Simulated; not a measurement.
The same path of BFH4O (7 atoms, charge 0, multiplicity 1) was run twice with different band settings. Lost on the way: B1–H2, O5–H7. Made: H2–H7.

Method: RKS PBE-D4/cc-pVDZ.

Relaxed end points:

```xyz
7
Properties=species:S:1:pos:R:3
B 0.045 0.044 0.121
H 0.190 0.668 1.166
H 0.934 0.035 -0.721
F -1.257 0.023 -0.386
O 0.204 -1.596 0.739
H -0.060 -2.169 -0.014
H -0.534 -1.693 1.380
```

```xyz
7
Properties=species:S:1:pos:R:3
B -0.093 -0.305 -0.989
H 0.419 -0.847 3.400
H 0.658 0.634 -1.113
F -0.873 -0.702 -2.022
O -0.149 -0.959 0.202
H -0.794 -1.696 0.174
H 0.353 -0.812 2.633
```

Common settings: movable images 5; climbing image yes; spring 5.0 eV/Å²; optimiser quadratic models (default); start path through a guess of the saddle point; iteration limit 60; end points relaxed.

| run | force threshold |
| --- | --- |
| 1 | 0.03 eV/Å |
| 2 | 0.5 eV/Å |

**Question.** What does each run give, and how far can it be trusted?

**Answer.** Run 1: converged after 23 iterations, highest image 0.766 eV above the first end. Neighbouring images differ by up to 1.6 eV, so the band resolves the path poorly. A vibrational analysis at the climbing image gives one clearly imaginary mode, 1206i cm⁻¹: a first-order saddle point.
Run 2: converged after 20 iterations, highest image 0.770 eV above the first end. The threshold of 0.5 eV/Å is loose, so the images may lie well off the minimum-energy path. Neighbouring images differ by up to 1.5 eV, so the band resolves the path poorly. The order of the stationary point at the top wasn't checked.
The orbitals stay closed-shell, which can raise the energy where a bond breaks towards radicals; this wasn't checked here.

Wall-clock times: PBE-D4/cc-pVDZ vibrational analysis, 32 s; PBE-D4/cc-pVDZ relaxation (2 runs, 7 atoms), 32 to 61 s each; PBE-D4/cc-pVDZ path search (2 runs, 7 atoms), 1.9 to 2.2 min each. They ran on one thread of Arm Neoverse V1. Launch command: `dft run input.yaml --threads 1 --pin off --max-ram 2048MiB --backend cpu --events-out ev --progress --plain --runs-dir out`. The times give a sense of scale, and aren't a controlled comparison. The hosts were shared, and the program was a development build.
